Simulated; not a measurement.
For hexagonal-diamond Ge (model structure), PBE (PAW) gives:

* **lattice constant a**: 4.058 Å
* **lattice parameter c**: 6.694 Å

Question: What does HSE06 (PAW) give for the same quantities?

Answer: 
- lattice constant a: 4.006 Å (shrinks by 1.3 %)
- lattice parameter c: 6.601 Å (falls by 1.4 %)

Changes are worked out from the printed values.

Unless a cell is named, each level is at its own relaxed cell (PBE 23.87, HSE06 22.94 Å³/atom).

The program's density-functional and Hartree–Fock values are scalar-relativistic unless marked +SOC, with PAW data made under PBE.

A model structure was made by putting elements into a prototype or built by hand; it is no filed structure, need not be a known phase, and can be a saddle point held by its symmetry.
